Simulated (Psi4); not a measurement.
# CH3AlN− ([Al(CN)H3]-): M06-2X/aug-cc-pVDZ, part 2 of 2

Psi4 1.11. The steps go on from the part before.

### Step 3. Doublet neutral CH3AlN: energy and gradient at UM06-2X/aug-cc-pVDZ

File job.dat:

```
memory 1600 MB

molecule molecule1 {
  0 2
  Al    -0.006940     0.007910    -0.620420
  C      0.003570    -0.008410     1.405440
  N      0.029370    -0.033690     2.563760
  H      1.527250     0.022600    -1.121070
  H     -0.786890     1.336660    -1.107190
  H     -0.766370    -1.325080    -1.120530
  symmetry c1
  no_reorient
  no_com
}

set globals {
  basis                aug-cc-pVDZ
  reference            uks
  puream               true
  e_convergence        1e-09
  d_convergence        1e-08
  scf_type             pk
  dft_radial_points    99
  dft_spherical_points 590
  maxiter              200
}

E, wfn = gradient('m06-2x', return_wfn=True)
```

The run is started by

```bash
$ psi4 -i job.dat -o job.out -n 1
```

job.out:

```text
Psi4 1.11 release

gradient() will perform analytic gradient computation.

   => Loading Basis Set <=

    Name: AUG-CC-PVDZ
    Role: ORBITAL
    Keyword: BASIS

         ---------------------------------------------------------
                                   SCF
                              UKS Reference
                        1 Threads,   1525 MiB Core
         ---------------------------------------------------------

  ==> Geometry <==

    Molecular point group: c1
    Full point group: C1

    Geometry (in Angstrom), charge = 0, multiplicity = 2:

       Center              X                  Y                   Z               Mass
    ------------   -----------------  -----------------  -----------------  -----------------
         AL          -0.006940000000     0.007910000000    -0.620420000000    26.981538530000
         C            0.003570000000    -0.008410000000     1.405440000000    12.000000000000
         N            0.029370000000    -0.033690000000     2.563760000000    14.003074004430
         H            1.527250000000     0.022600000000    -1.121070000000     1.007825032230
         H           -0.786890000000     1.336660000000    -1.107190000000     1.007825032230
         H           -0.766370000000    -1.325080000000    -1.120530000000     1.007825032230

  Running in c1 symmetry.

  Rotational constants: A =      2.36130  B =      0.12628  C =      0.12627 [cm^-1]
  Rotational constants: A =  70789.91336  B =   3785.79664  C =   3785.61985 [MHz]
  Nuclear repulsion =   74.064801638187475

  Charge       = 0
  Multiplicity = 2
  Electrons    = 29
  Nalpha       = 15
  Nbeta        = 14

  ==> Algorithm <==

  SCF Algorithm Type is PK.
  DIIS enabled.
  MOM disabled.
  Fractional occupation disabled.
  Guess Type is SAD.
  Energy threshold   = 1.00e-09
  Density threshold  = 1.00e-08
  Integral threshold = 1.00e-12

  ==> Primary Basis <==

  Basis Set: AUG-CC-PVDZ
    Blend: AUG-CC-PVDZ
    Number of shells: 44
    Number of basis functions: 100
    Number of Cartesian functions: 106
    Spherical Harmonics?: true
    Max angular momentum: 2

  ==> DFT Potential <==

   => LibXC <=

    Version 7.1.2

   => Composite Functional: M06-2X <=

    Deriv               =              1
    GGA                 =           TRUE
    Meta                =           TRUE

    Exchange Hybrid     =           TRUE
    MP2 Hybrid          =          FALSE

   => Exchange Functionals <=

    1.0000   XC_HYB_MGGA_X_M06_2X

   => Exact (HF) Exchange <=

    0.5400               HF

   => Correlation Functionals <=

    1.0000   XC_MGGA_C_M06_2X

   => LibXC Density Thresholds  <==

    XC_MGGA_C_M06_2X:  1.00E-12
    XC_HYB_MGGA_X_M06_2X:  1.00E-15

   => Molecular Quadrature <=

    Radial Scheme          =       TREUTLER
    Pruning Scheme         =           NONE
    Nuclear Scheme         =       TREUTLER

    Blocking Scheme        =         OCTREE
    BS radius alpha        =              1
    Pruning alpha          =              1
    Radial Points          =             99
    Spherical Points       =            590
    Total Points           =         339825
    Total Blocks           =           2544
    Max Points             =            256
    Max Functions          =            100
    Weights Tolerance      =       1.00E-15

  ==> Integral Setup <==

  Using in-core PK algorithm.
   Calculation information:
      Number of atoms:                   6
      Number of AO shells:              44
      Number of primitives:            124
      Number of atomic orbitals:       106
      Number of basis functions:       100

      Integral cutoff                 1.00e-12
      Number of threads:                 1

  Performing in-core PK
  Using 25507550 doubles for integral storage.
  We computed 488865 shell quartets total.
  Whereas there are 490545 unique shell quartets.

  ==> DiskJK: Disk-Based J/K Matrices <==

    J tasked:                  Yes
    K tasked:                  Yes
    wK tasked:                  No
    Memory [MiB]:              762
    Schwarz Cutoff:          1E-12

  Cached 14.3% of DFT collocation blocks in 0.321 [GiB].

  Minimum eigenvalue in the overlap matrix is 3.7901418244E-04.
  Reciprocal condition number of the overlap matrix is 4.7529938587E-05.
    Using symmetric orthogonalization.

  ==> Pre-Iterations <==

  SCF Guess: Superposition of Atomic Densities via on-the-fly atomic UHF (no occupation information).

   -------------------------
    Irrep   Nso     Nmo
   -------------------------
     A        100     100
   -------------------------
    Total     100     100
   -------------------------

  ==> Iterations <==

                        Total Energy        Delta E     RMS |[F,P]|

   @UKS iter SAD:  -335.96211944400125   -3.35962e+02   0.00000e+00
   @UKS iter   1:  -336.77606953136086   -8.13950e-01   4.31502e-03 DIIS/ADIIS
   @UKS iter   2:  -336.54295555315701    2.33114e-01   6.91015e-03 DIIS/ADIIS
   @UKS iter   3:  -336.87785019226993   -3.34895e-01   1.41363e-03 DIIS/ADIIS
   @UKS iter   4:  -336.88798571695264   -1.01355e-02   6.81534e-04 DIIS/ADIIS
   @UKS iter   5:  -336.89075064539173   -2.76493e-03   1.71828e-04 DIIS/ADIIS
   @UKS iter   6:  -336.89119143157581   -4.40786e-04   5.58859e-05 DIIS
   @UKS iter   7:  -336.89129568729152   -1.04256e-04   2.92446e-05 DIIS
   @UKS iter   8:  -336.89132644642621   -3.07591e-05   1.55265e-05 DIIS
   @UKS iter   9:  -336.89133583572851   -9.38930e-06   8.72743e-06 DIIS
   @UKS iter  10:  -336.89133874464051   -2.90891e-06   5.49691e-06 DIIS
   @UKS iter  11:  -336.89134240743869   -3.66280e-06   4.59552e-06 DIIS
   @UKS iter  12:  -336.89134465784963   -2.25041e-06   4.21967e-06 DIIS
   @UKS iter  13:  -336.89134857905924   -3.92121e-06   3.85575e-06 DIIS
   @UKS iter  14:  -336.89135818942731   -9.61037e-06   2.97958e-06 DIIS
   @UKS iter  15:  -336.89136772122049   -9.53179e-06   2.55689e-06 DIIS
   @UKS iter  16:  -336.89136889346355   -1.17224e-06   9.32147e-07 DIIS
   @UKS iter  17:  -336.89136963047855   -7.37015e-07   9.79622e-07 DIIS
   @UKS iter  18:  -336.89136976168999   -1.31211e-07   6.25106e-07 DIIS
   @UKS iter  19:  -336.89136976240178   -7.11793e-10   3.65721e-07 DIIS
   @UKS iter  20:  -336.89136976682465   -4.42287e-09   2.35499e-07 DIIS
   @UKS iter  21:  -336.89136976745095   -6.26301e-10   5.23279e-08 DIIS
   @UKS iter  22:  -336.89136976762933   -1.78375e-10   1.55542e-08 DIIS
   @UKS iter  23:  -336.89136976762268    6.65068e-12   2.59114e-08 DIIS
   @UKS iter  24:  -336.89136976764354   -2.08615e-11   6.60047e-09 DIIS
  Energy and wave function converged.

  ==> Post-Iterations <==

   Electrons on quadrature grid:
      Nalpha   =   14.9999966912 ; deviation = -3.309e-06
      Nbeta    =   13.9999978815 ; deviation = -2.118e-06
      Ntotal   =   28.9999945727 ; deviation = -5.427e-06

   @Spin Contamination Metric:   1.386553434E-02
   @S^2 Expected:                7.500000000E-01
   @S^2 Observed:                7.638655343E-01
   @S   Expected:                5.000000000E-01
   @S   Observed:                5.000000000E-01

    Orbital Energies [Eh]
    ---------------------

    Alpha Occupied:

       1A    -56.923220     2A    -14.765938     3A    -10.558562
       4A     -4.433143     5A     -2.937429     6A     -2.933079
       7A     -2.931919     8A     -1.003572     9A     -0.602688
      10A     -0.515092    11A     -0.455773    12A     -0.416336
      13A     -0.412437    14A     -0.401680    15A     -0.388747

    Alpha Virtual:

      16A     -0.008356    17A      0.001492    18A      0.004511
      19A      0.006632    20A      0.017617    21A      0.022719
      22A      0.041054    23A      0.054892    24A      0.062341
      25A      0.064636    26A      0.065185    27A      0.068993
      28A      0.088832    29A      0.092378    30A      0.093929
      31A      0.120819    32A      0.153705    33A      0.173614
      34A      0.174234    35A      0.185761    36A      0.185939
      37A      0.188762    38A      0.195487    39A      0.224015
      40A      0.225496    41A      0.252030    42A      0.263781
      43A      0.268692    44A      0.297665    45A      0.306449
      46A      0.309717    47A      0.321492    48A      0.376564
      49A      0.384446    50A      0.385579    51A      0.395066
      52A      0.402682    53A      0.467295    54A      0.477415
      55A      0.485573    56A      0.490615    57A      0.577678
      58A      0.578344    59A      0.622049    60A      0.625203
      61A      0.636152    62A      0.664846    63A      0.693865
      64A      0.714284    65A      0.747038    66A      0.753253
      67A      0.802204    68A      0.804467    69A      0.816044
      70A      0.871317    71A      0.875129    72A      0.877477
      73A      0.903142    74A      0.965012    75A      0.992362
      76A      1.162013    77A      1.272312    78A      1.468840
      79A      1.474279    80A      1.489499    81A      1.490038
      82A      1.545170    83A      1.625851    84A      1.636465
      85A      1.671486    86A      1.673650    87A      1.698484
      88A      1.715569    89A      1.741437    90A      1.758378
      91A      1.799167    92A      1.830870    93A      1.862695
      94A      2.178586    95A      2.351371    96A      2.352688
      97A      2.573679    98A      2.576607    99A      2.589343
     100A      3.101251

    Beta Occupied:

       1A    -56.922439     2A    -14.765268     3A    -10.558721
       4A     -4.433457     5A     -2.934108     6A     -2.932603
       7A     -2.932501     8A     -0.999894     9A     -0.573120
      10A     -0.468466    11A     -0.406732    12A     -0.403909
      13A     -0.398172    14A     -0.359176

    Beta Virtual:

      15A     -0.248398    16A     -0.009885    17A      0.000651
      18A      0.005585    19A      0.008641    20A      0.022527
      21A      0.023050    22A      0.040440    23A      0.055515
      24A      0.062198    25A      0.063865    26A      0.066466
      27A      0.067131    28A      0.089528    29A      0.093475
      30A      0.094452    31A      0.122366    32A      0.165321
      33A      0.170728    34A      0.177480    35A      0.188501
      36A      0.189469    37A      0.194239    38A      0.196149
      39A      0.226087    40A      0.226875    41A      0.249078
      42A      0.257860    43A      0.267913    44A      0.294602
      45A      0.294806    46A      0.310757    47A      0.321274
      48A      0.375415    49A      0.378880    50A      0.379333
      51A      0.388446    52A      0.401763    53A      0.449178
      54A      0.469172    55A      0.483646    56A      0.488219
      57A      0.562702    58A      0.573575    59A      0.614278
      60A      0.625714    61A      0.631372    62A      0.662990
      63A      0.685014    64A      0.710645    65A      0.751023
      66A      0.755078    67A      0.800164    68A      0.804746
      69A      0.816223    70A      0.873871    71A      0.875749
      72A      0.877561    73A      0.931723    74A      0.981274
      75A      1.007424    76A      1.162323    77A      1.273486
      78A      1.466550    79A      1.472191    80A      1.487827
      81A      1.488412    82A      1.505909    83A      1.588908
      84A      1.623228    85A      1.654542    86A      1.661373
      87A      1.685051    88A      1.704387    89A      1.731033
      90A      1.747844    91A      1.797507    92A      1.826205
      93A      1.863169    94A      2.179889    95A      2.353056
      96A      2.354758    97A      2.577561    98A      2.578043
      99A      2.591496   100A      3.102528

    Final Occupation by Irrep:
              A
    DOCC [    14 ]
    SOCC [     1 ]
    NA   [    15 ]
    NB   [    14 ]

  @UKS Final Energy:  -336.89136976764354

   => Energetics <=

    Nuclear Repulsion Energy =             74.0648016381874754
    One-Electron Energy =                -610.6790559915668837
    Two-Electron Energy =                 214.9487766758569762
    DFT Exchange-Correlation Energy =     -15.2258920901210768
    Empirical Dispersion Energy =           0.0000000000000000
    VV10 Nonlocal Energy =                  0.0000000000000000
    Total Energy =                       -336.8913697676435959

  UHF NO Occupations:
  HONO-2 :   13  A 1.9982998
  HONO-1 :   14  A 1.9952635
  HONO-0 :   15  A 1.0000000
  LUNO+0 :   16  A 0.0047365
  LUNO+1 :   17  A 0.0017002
  LUNO+2 :   18  A 0.0004847
  LUNO+3 :   19  A 0.0000110

Computation Completed

Properties will be evaluated at   0.000000,   0.000000,   0.000000 [a0]

Properties computed using the SCF density matrix

 Multipole Moments:

 ------------------------------------------------------------------------------------
     Multipole            Electronic (a.u.)      Nuclear  (a.u.)        Total (a.u.)
 ------------------------------------------------------------------------------------

 L = 1.  Multiply by 2.5417464519 to convert [e a0] to [Debye]
 Dipole X            :         -0.4983473            0.2093439           -0.2890034
 Dipole Y            :          0.7882543           -0.2820983            0.5061560
 Dipole Z            :        -30.0991081           28.2792034           -1.8199047
 Magnitude           :                                                    1.9109604

 ------------------------------------------------------------------------------------

	total time  =        142 seconds =       2.37 minutes

         ------------------------------------------------------------
                                   SCF GRAD
         ------------------------------------------------------------

  ==> Geometry <==

    Molecular point group: c1
    Full point group: C1

    Geometry (in Angstrom), charge = 0, multiplicity = 2:

       Center              X                  Y                   Z               Mass
    ------------   -----------------  -----------------  -----------------  -----------------
         AL          -0.006940000000     0.007910000000    -0.620420000000    26.981538530000
         C            0.003570000000    -0.008410000000     1.405440000000    12.000000000000
         N            0.029370000000    -0.033690000000     2.563760000000    14.003074004430
         H            1.527250000000     0.022600000000    -1.121070000000     1.007825032230
         H           -0.786890000000     1.336660000000    -1.107190000000     1.007825032230
         H           -0.766370000000    -1.325080000000    -1.120530000000     1.007825032230

  Nuclear repulsion =   74.064801638187475

  ==> Basis Set <==

  Basis Set: AUG-CC-PVDZ
    Blend: AUG-CC-PVDZ
    Number of shells: 44
    Number of basis functions: 100
    Number of Cartesian functions: 106
    Spherical Harmonics?: true
    Max angular momentum: 2

  ==> DirectJKGrad: Integral-Direct SCF Gradients <==

    Gradient:                    1
    J tasked:                  Yes
    K tasked:                  Yes
    wK tasked:                  No
    Integrals threads:           1
    Schwarz Cutoff:          1E-12

  ==> DFT Potential <==

   => LibXC <=

    Version 7.1.2

   => Composite Functional: M06-2X <=

    Deriv               =              1
    GGA                 =           TRUE
    Meta                =           TRUE

    Exchange Hybrid     =           TRUE
    MP2 Hybrid          =          FALSE

   => Exchange Functionals <=

    1.0000   XC_HYB_MGGA_X_M06_2X

   => Exact (HF) Exchange <=

    0.5400               HF

   => Correlation Functionals <=

    1.0000   XC_MGGA_C_M06_2X

   => LibXC Density Thresholds  <==

    XC_MGGA_C_M06_2X:  1.00E-12
    XC_HYB_MGGA_X_M06_2X:  1.00E-15

   => Molecular Quadrature <=

    Radial Scheme          =       TREUTLER
    Pruning Scheme         =           NONE
    Nuclear Scheme         =       TREUTLER

    Blocking Scheme        =         OCTREE
    BS radius alpha        =              1
    Pruning alpha          =              1
    Radial Points          =             99
    Spherical Points       =            590
    Total Points           =         339825
    Total Blocks           =           2544
    Max Points             =            256
    Max Functions          =            100
    Weights Tolerance      =       1.00E-15

  -Total Gradient:
     Atom            X                  Y                   Z
    ------   -----------------  -----------------  -----------------
       1       -0.022479646249     0.040320372315    -0.034115048270
       2        0.001220734344    -0.002510907293     0.026659410181
       3        0.000042734932    -0.000002465102    -0.011334057466
       4       -0.000226579737    -0.014548003665     0.002916273161
       5        0.009095275831    -0.016059219625     0.012964823405
       6        0.012331515383    -0.007171001944     0.002779249669

	total time  =         22 seconds =       0.37 minutes

    Psi4 run time: 0:02:43.65
```

Wall time 2.8 min (1 thread of Intel Xeon Platinum 8259CL at 2.50GHz (Skylake/Cascade Lake), shared host); peak memory 0.82 GiB.

### Step 4. Outcome

This closing draws on all 2 parts.

At M06-2X/aug-cc-pVDZ:

| quantity | value |
| --- | --- |
| singlet CH3AlN−: total energy | -337.09303 Eh |
| singlet CH3AlN−: HOMO energy | -4.27 eV |
| singlet CH3AlN−: LUMO energy | 2.81 eV |
| singlet CH3AlN−: HOMO–LUMO gap (to an unbound level, set by the basis) | 7.08 eV |
| doublet neutral CH3AlN: total energy | -336.89137 Eh |
| doublet neutral CH3AlN: dipole moment | 4.86 D |
| doublet neutral CH3AlN: HOMO energy (highest over α and β) | -9.77 eV |
| doublet neutral CH3AlN: LUMO energy (lowest over α and β) | -6.76 eV |
| doublet neutral CH3AlN: ⟨S²⟩ | 0.764 |
| doublet neutral CH3AlN: largest force on an atom | 2.952 eV/Å |
| vertical detachment energy (to the doublet neutral) | 5.488 eV |

**Reading.** The vertical ionisation energy comes to 5.49 eV (127 kcal/mol). The negative HOMO energy of the first species, 4.27 eV, lies 1.22 eV below that difference.
